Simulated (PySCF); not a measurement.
Species: C4H7OS (doublet state).
Z-matrix (Å and degrees, GFN2-xTB geometry), rows numbered from 1:
```
C 
S   1  1.8119
C   2  1.8890  1   96.50
C   3  1.4552  2  114.28  1  -166.74
C   4  1.4825  3   87.33  2   109.25
O   3  1.4104  2  111.19  1   -64.66
H   1  1.0847  2  106.84  3   169.63
H   1  1.0860  2  108.37  3    50.56
H   1  1.0869  2  109.79  3   -70.85
H   3  1.0926  2  103.56  1    58.44
H   4  1.0677  3  133.19  2   -45.41
H   5  1.0956  4  117.15  3   118.85
H   5  1.0983  4  116.50  3  -109.68
```

The hyperfine couplings belong to this conformer and change with its torsions.

As a line formula: `CS[C@H]1[CH]CO1` [radical].

Computed with PySCF 2.14.0, UKS B3LYP, pcH-1 on C H O S, non-relativistic, mean-field spin-orbit, GIAO. Isolated species at its GFN2-xTB geometry (one conformer only). Couplings are sensitive to structure, and on GFN2-xTB geometries they can be far from those on DFT ones. Stability of the SCF solution: not tested.

(1) Where do the isotropic ENDOR lines of H13, H12, H10, H11 and H7/H8/H9 fall at 331.7 mT, to first order?

(2) Which pairs are centred on the nuclear Larmor frequency, and which on half the coupling?

(3) At what field would the lower line of H13 fall to zero frequency?

## Answers

(1) For S = 1/2 in fast tumbling each set of equivalent nuclei gives two lines, ν± = |νn ± a/2| to first order, with νn = g_N μN B/h and μN/h = 7.62259 MHz/T.

| nuclei | isotope | g_N | νn (MHz) | a_iso (MHz) | lower line (MHz) | upper line (MHz) |
| --- | --- | --- | --- | --- | --- | --- |
| H13 | 1H | 5.5857 | 14.12 | 106.07 | 38.91 | 67.16 |
| H12 | 1H | 5.5857 | 14.12 | 97.57 | 34.66 | 62.91 |
| H10 | 1H | 5.5857 | 14.12 | 90.10 | 30.93 | 59.17 |
| H11 | 1H | 5.5857 | 14.12 | -51.29 | 11.52 | 39.77 |
| H7/H8/H9 | 1H | 5.5857 | 14.12 | 3.00 | 12.62 | 15.62 |

(2) Centred on νn, since |a| < 2νn: H7/H8/H9. Centred on |a|/2 and split by 2νn: H13, H12, H10 and H11.

(3) Where νn = |a|/2, that is B = 53.03 MHz/(5.5857 × 7.62259 MHz/T) = 1250 mT, as far as first order holds there.

Nuclei that the bonding pattern makes equivalent are averaged, as if the motion that swaps them (rotation, inversion, ring flip) were fast. The three 1H nuclei of mean +3.0 MHz run from -0.6 to 7.6 MHz in the frozen geometry.

Largest spin populations (Mulliken): C4 (+0.97), S2 (+0.09), C3 (-0.08) and C5 (-0.08). No atom but C4 exceeds +0.15. The positive populations add up to 1.19 and the negative ones to -0.19, together 2S = 1. The angles at C4 add up to 354.2°, so it is nearly planar; its axial dipolar tensor and the negative coupling of its proton fit spin in a p orbital normal to that plane.

Timing: the PySCF run behind this (13 atoms in its input) needed 37 s (wall time) on one thread of AMD EPYC 7B13, with a peak memory of 0.89 GiB. The host was shared with other jobs, which can slow a run.
